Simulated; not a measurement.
Data sheet: TlBiS₂ (DFT)

TlBiS$_{2}$:
```cif
data_Bi3S6Tl3
_chemical_formula_sum 'Tl3 Bi3 S6'
_space_group_name_H-M_alt 'R-3m :H'
_space_group_IT_number 166
_space_group_name_Hall '-R 3 2"'
_cell_length_a 4.05308
_cell_length_b 4.05308
_cell_length_c 21.29378
_cell_angle_alpha 90.000
_cell_angle_beta 90.000
_cell_angle_gamma 120.000
loop_
_atom_site_label
_atom_site_type_symbol
_atom_site_symmetry_multiplicity
_atom_site_Wyckoff_symbol
_atom_site_fract_x
_atom_site_fract_y
_atom_site_fract_z
_atom_site_occupancy
Tl1 Tl 3 b 0.00000 0.00000 0.50000 1
Bi1 Bi 3 a 0.00000 0.00000 0.00000 1
S1 S 6 c 0.00000 0.00000 0.26004 1
```
(The calculation used a cell of 4 atoms; values per cell refer to that cell.)

Space group R-3m (No. 166); conventional cell a = b = 4.053 Å, c = 21.294 Å, α = β = 90.00°, γ = 120.00°.

Method: the unnamed program at the LDA level (PAW). The cell and atoms are relaxed at this level. Other levels are named where they apply.

Cell and energy:

```yaml
volume_per_atom: 25.24 Å³
density: 7.85 g/cm³
Formation energy from the elements (no fitted shifts): -0.43 eV/atom
```

Electronic structure:

```yaml
electronic_character: gap of at most 0.04 eV (the value on the 12×12×12 mesh), with almost no states at the Fermi level (a very narrow gap or a semimetal)
Density of states at the Fermi level: 0.00 states/eV per atom (mean over ±0.08 eV)
HSE06 gap on the LDA cell: 0.44 eV (a hybrid on a coarse mesh can open a false gap in a semimetal)
Gap with spin–orbit coupling: about 0.10 eV on the mesh and path
```

Mechanics:

```yaml
Bulk modulus (Birch–Murnaghan fit): 52.5 GPa
Pressure derivative B′: 4.5
```

Charges:

```yaml
bader_charges: Tl +0.53, Bi +1.19, S -0.86 e
```

Measured values beside these (the calculation is for a static lattice, so differences also hold thermal and zero-point effects unless the basis says static lattice):

| quantity | measured | LDA | basis and source |
|---|---|---|---|
| V (Å³/atom) | 26.59 | 25.24 | room temperature; 295 K; as given in COD 2209681: Acta Crystallographica Section E 62, i163 (2006) |

A phase with this formula and space group has been measured at room temperature (as given in COD 2209681: Acta Crystallographica Section E 62, i163 (2006)). The cell was relaxed with LDA under the symmetry of its start; whether a distortion lowers the energy is not shown. The references are the lowest solids computed at this level, not always the standard phases. Scalar-relativistic: spin–orbit coupling is off unless named, which matters more the heavier the elements.

Potentials: the later of the program's two PAW sets.
